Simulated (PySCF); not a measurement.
NMR data simulated for an unnamed compound:

1H NMR (600 MHz, computed): δ 3.88 (br s, 1H).

13C{1H} NMR (computed): δ 130.1 (C, q, J = 331.2 Hz).

Equivalent nuclei averaged, non-relativistic Hamiltonian, one conformer, no solvent model. Shielding tensors at PBE0/pcSseg-1 (GIAO); J: B3LYP/pcJ-1; coordinates at the GFN2-xTB level; PySCF.

References, each an isolated molecule treated in the same way: 1H, 13C against TMS.

Which of these does the molecule contain: a ketone, a CF3 group, a vinyl group CH=CH2, a carboxylic acid, an OH group?

Answers


- A ketone: no.
- A CF3 group: yes (δC 130.1).
- A vinyl group CH=CH2: no.
- A carboxylic acid: no.
- An OH group: yes (δH 3.88 (br s)).

The data belong to SMILES OC(F)(F)F, CHF3O; they needn't prove each group on their own.

Carbon signals by region: 1 in the sp2 and nitrile region (100–160 ppm).

Exchangeable OH/NH protons stand at their gas-phase positions; hydrogen bonding in a real sample shifts them, mostly to higher δ. Common functionals overestimate the size of one-bond C–F couplings by tens of Hz; these are unscaled. Shifts are as computed. Against solution values, carbons near 30 ppm lie about +3 ppm off and those near 130 ppm about +5 ppm. Of 1211 compounds with measured shifts, 218 miss one by over three times the rms of a fit or turn the order of signals round; such compounds aren't used in these exercises.

Wall times with 6 atoms in the input: PBE0/pcSseg-1 NMR shielding, 7.1 s; B3LYP/pcJ-1 indirect spin-spin coupling, 12 s. They ran on one thread (processor not recorded). Each time covers all that its run computed.
